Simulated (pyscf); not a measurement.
Addition across a multiple bond or ene-type step: H₃Si–Si(SiH₃)=Si(SiH₃)–SiH₃ + hydrogen (H₂) → H₃Si–SiH(SiH₃)–SiH(SiH₃)–SiH₃

Gas phase, singlet surface, charge 0. Bonds broken: H19–H20. Bonds formed: Si2–H20, Si4–H19. Structures and frequencies: ωB97X-D3(BJ)/def2-SVP in PySCF.

Transition state (Å):

```xyz
20

Si    -1.1651    -0.1684     2.5149
Si    -0.4906     0.9014     0.5606
Si    -1.6296     2.6598    -0.4536
Si     0.9015    -0.3409    -0.8408
Si     2.0496     1.5048    -1.7272
Si     2.4499    -0.9249     0.8241
H     -2.0507     0.7116     3.3279
H     -1.8982    -1.4041     2.1226
H      0.0656    -0.5131     3.2773
H     -0.6068     3.5806    -1.0199
H     -2.4884     3.3784     0.5292
H     -2.4717     2.0852    -1.5396
H      1.2436     2.1813    -2.7913
H      2.3909     2.5803    -0.7278
H      3.3366     1.0506    -2.3361
H      3.7327    -1.3539     0.1888
H      1.9419    -2.0576     1.6600
H      2.7865     0.1789     1.7937
H      1.0748     1.2755     0.6720
H      0.6143     1.8932     1.3325
```

One imaginary mode, 1040i cm⁻¹; descent along it reached the two sides named.

```
bond     change  reactant side (Å)  saddle  product side
-------  ------  -----------------  ------  ------------
H19–H20  breaks              0.760   1.015           3.3
Si2–H20   forms                3.9   1.673         1.494
Si4–H19   forms                5.6   2.221         1.478
```

Electronic energies relative to the separated reactants (kcal/mol):

```tsv
level	barrier	reaction energy	reverse barrier
ωB97X-D3(BJ)/def2-TZVP	27.8	-43.4	71.1
PBE/def2-TZVP	23.4	-36.7	60.0
r²SCAN/def2-TZVP	24.8	-40.0	64.8
B3LYP-D3(BJ)/def2-TZVP	28.1	-40.0	68.1
PBE0-D3(BJ)/def2-TZVP	22.1	-42.7	64.8
M06-2X/def2-TZVP	26.5	-41.5	67.9
ωB97M-D3(BJ)/def2-TZVP	24.2	-43.9	68.2
HF/def2-TZVP	45.7	-46.3	92.0
```

With ωB97M-D3(BJ)/def2-TZVP energies and thermal terms (ideal gas, 1 atm, RRHO with modes under 100 cm⁻¹ raised to 100, one conformer, R ln 2 for rigid chiral ones), in kcal/mol:

```
T (K)   ΔH‡   ΔG‡     ΔH     ΔG
-----  ----  ----  -----  -----
298    24.1  33.2  -42.1  -33.0
600    23.3  42.7  -42.4  -23.7
900    23.2  52.4  -42.1  -14.4
1200   23.5  62.1  -41.4   -5.2
```

At the saddle there is also a short H–Si contact that neither side keeps. H₃Si–Si(SiH₃)=Si(SiH₃)–SiH₃ lies 24.1 kcal/mol over its isomer cyclic H₁₂Si₆ (SMILES [SiH3][SiH2][SiH]1[SiH2][SiH2][SiH2]1), and others may lie lower still (electronic energy, ωB97M-D3(BJ)). One saddle was located; it need not be the lowest between these sides.
